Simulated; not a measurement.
Level of theory: PBE0-D3(BJ)/def2-TZVP. No frequencies were computed at this level.

Input:
```yaml
crystal:
  periodic: [false, false, false]
  atoms:
    - { symbol: C, position_ang: [1.269221, 0.194493, 0.154035] }
    - { symbol: C, position_ang: [-0.031771, -0.570922, -0.004522] }
    - { symbol: C, position_ang: [-1.210344, 0.336132, -0.307506] }
    - { symbol: Cl, position_ang: [-0.366852, -1.466688, 1.520757] }
    - { symbol: H, position_ang: [1.505458, 0.706841, -0.77655] }
    - { symbol: H, position_ang: [2.085985, -0.480434, 0.397448] }
    - { symbol: H, position_ang: [1.180421, 0.932797, 0.947579] }
    - { symbol: H, position_ang: [0.067458, -1.341032, -0.773951] }
    - { symbol: H, position_ang: [-1.039147, 0.852196, -1.250198] }
    - { symbol: H, position_ang: [-1.33139, 1.076278, 0.480035] }
    - { symbol: H, position_ang: [-2.129039, -0.23966, -0.387128] }
basis:
  gaussian: { orbitals: def2-tzvp }
hamiltonian:
  xc: pbe0
  dispersion: d3bj
relax:
  max_steps: 150
```

Output:

```
Functional definition: PBE0
1116 factors; their error is unknown
mean field evaluation 1: about -15733.4727 eV, gradient 6.0e1 eV
mean field evaluation 2: about -15729.0203 eV, gradient 7.1e1 eV
mean field evaluation 4: about -15741.7122 eV, gradient 3.6e0 eV
mean field evaluation 8: about -15741.7379 eV, gradient 2.4e-2 eV
mean field evaluation 16: about -15741.7555 eV, gradient 1.7e-4 eV
mean field -15741.75554565 eV, -578.4988461575 hartree, gradient 1.5e-5 eV, S^2 0.000000; 0 other end points of the search recorded, 0 dependent functions left out
reference -15741.75557420 eV, -578.4988472068 hartree; 21, 21 occupied and 151, 151 virtual orbitals, 1116 factors
relax step   1: F+E_penalty+E_count = -15741.94377882 eV  Δ(F+E_penalty+E_count) = +0.000e0 eV  max|allowed force component| = 3.364e-1 eV/Å  Δτ_max = 0.0000 Å  (30 SCF iters, accepted)
these checks for a lower state are left out or cut short: starts, cluster_reference, orbital_swaps, neighbouring_geometries, increment
1116 factors; their error is unknown
mean field -15741.76053469 eV, -578.4990295012 hartree, gradient 1.1e-5 eV, S^2 0.000000; 0 other end points of the search recorded, 0 dependent functions left out
reference -15741.76056330 eV, -578.4990305529 hartree; 21, 21 occupied and 151, 151 virtual orbitals, 1116 factors
relax step   2: F+E_penalty+E_count = -15741.94849358 eV  Δ(F+E_penalty+E_count) = -4.715e-3 eV  max|allowed force component| = 1.379e-1 eV/Å  Δτ_max = 0.0153 Å  (31 SCF iters, accepted)
these checks for a lower state are left out or cut short: starts, cluster_reference, orbital_swaps, neighbouring_geometries, increment
1116 factors; their error is unknown
mean field evaluation 32: about -15741.7612 eV, gradient 6.4e-3 eV
mean field -15741.76118723 eV, -578.4990534816 hartree, gradient 1.1e-5 eV, S^2 0.000000; 0 other end points of the search recorded, 0 dependent functions left out
reference -15741.76121584 eV, -578.4990545332 hartree; 21, 21 occupied and 151, 151 virtual orbitals, 1116 factors
relax step   3: F+E_penalty+E_count = -15741.94923840 eV  Δ(F+E_penalty+E_count) = -7.448e-4 eV  max|allowed force component| = 3.576e-2 eV/Å  Δτ_max = 0.0047 Å  (32 SCF iters, accepted)
these checks for a lower state are left out or cut short: starts, cluster_reference, orbital_swaps, neighbouring_geometries, increment
1116 factors; their error is unknown
mean field -15741.76126552 eV, -578.4990563588 hartree, gradient 1.1e-5 eV, S^2 0.000000; 0 other end points of the search recorded, 0 dependent functions left out
reference -15741.76129414 eV, -578.4990574105 hartree; 21, 21 occupied and 151, 151 virtual orbitals, 1116 factors
relax step   4: F+E_penalty+E_count = -15741.94929239 eV  Δ(F+E_penalty+E_count) = -5.399e-5 eV  max|allowed force component| = 1.667e-2 eV/Å  Δτ_max = 0.0015 Å  (32 SCF iters, accepted)
these checks for a lower state are left out or cut short: starts, cluster_reference, orbital_swaps, neighbouring_geometries, increment
1116 factors; their error is unknown
mean field -15741.76129583 eV, -578.4990574729 hartree, gradient 1.1e-5 eV, S^2 0.000000; 0 other end points of the search recorded, 0 dependent functions left out
reference -15741.76132445 eV, -578.4990585244 hartree; 21, 21 occupied and 151, 151 virtual orbitals, 1116 factors
relax step   5: F+E_penalty+E_count = -15741.94930542 eV  Δ(F+E_penalty+E_count) = -1.304e-5 eV  max|allowed force component| = 3.177e-3 eV/Å  Δτ_max = 0.0012 Å  (33 SCF iters, accepted)
1116 factors; their error is unknown
mean field evaluation 64: about -15741.7459 eV, gradient 1.1e-1 eV
mean field -15741.76129583 eV, -578.4990574729 hartree, gradient 1.1e-5 eV, S^2 0.000000; 1 other end points of the search recorded, 0 dependent functions left out
reference -15741.76132445 eV, -578.4990585244 hartree; 21, 21 occupied and 151, 151 virtual orbitals, 1116 factors
Total energy: -15741.94933404 eV, -578.5059677494 hartree
Atom 0 at     1.267555     0.191024     0.153534 Å, force     0.002295     0.000247     0.001615 eV/Å
Atom 1 at    -0.032943    -0.562371     0.004398 Å, force     0.000726     0.002364    -0.003177 eV/Å
Atom 2 at    -1.209002     0.332491    -0.307447 Å, force    -0.002680     0.000531     0.000689 eV/Å
Atom 3 at    -0.367801    -1.476497     1.522847 Å, force     0.000292     0.000706    -0.001352 eV/Å
Atom 4 at     1.498555     0.710815    -0.780840 Å, force    -0.000657    -0.000587     0.000205 eV/Å
Atom 5 at     2.091348    -0.483807     0.387158 Å, force     0.000050    -0.000026    -0.000136 eV/Å
Atom 6 at     1.191829     0.933536     0.950646 Å, force    -0.000455    -0.000580    -0.000080 eV/Å
Atom 7 at     0.064905    -1.336186    -0.758750 Å, force    -0.000429    -0.001353     0.001888 eV/Å
Atom 8 at    -1.030773     0.855297    -1.251644 Å, force     0.000471    -0.000651     0.000415 eV/Å
Atom 9 at    -1.342983     1.078331     0.478821 Å, force     0.000387    -0.000628     0.000077 eV/Å
Atom 10 at    -2.130690    -0.242633    -0.398724 Å, force    -0.000000    -0.000024    -0.000145 eV/Å
Dipole moment:     0.082111     0.245859    -0.365677 e Å
```

Cost: around 50 core-seconds (rough).
